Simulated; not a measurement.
Reactions of `FC1CCO1`.

Program: an electronic-structure code. Geometries: PBE0-D4/def2-TZVP. ΔE: electronic, gas phase. CBS: MP2 limit from def2 TZ/QZ plus the TZ coupled-cluster correction, frozen cores. This one scheme is used for every species, atoms too. Open shells (•) are unrestricted, without spin–orbit coupling. Spin–orbit coupling would lower the free atoms: a little for C, F, O. Each species was taken in one conformer, which may not be the lowest.

(1) Order these by ΔE at CCSD(T)/CBS, lowest first. (Estimate.)
A. `FC1CCO1` + H₂ → `C1COC1` + H–F
B. `FC1CCO1` → `FCC1CO1`
C. `FC1CCO1` → `CC1(F)CO1`
D. `FC1CCO1` → 3 C• + F• + 5 H• + O•
E. `FC1CCO1` → `C=CC(O)F`
F. `FC1CCO1` → `C/C(F)=C\O`

Largest T1 diagnostic: 0.012, for `C/C(F)=C\O`.

## Answers

(1) A (-53.8 kJ/mol), E (-37.9 kJ/mol), F (-12.9 kJ/mol), C (+3.7 kJ/mol), B (+48.9 kJ/mol), D (+4042.2 kJ/mol).

Wall times of runs on species here: PBE0-D4/def2-TZVP vibrational analysis (6 runs), 0.15 s to 4.1 min each. They ran on 2 to 4 threads of various Arm Neoverse and Intel Xeon processors (where recorded). Some shared hosts; development build.
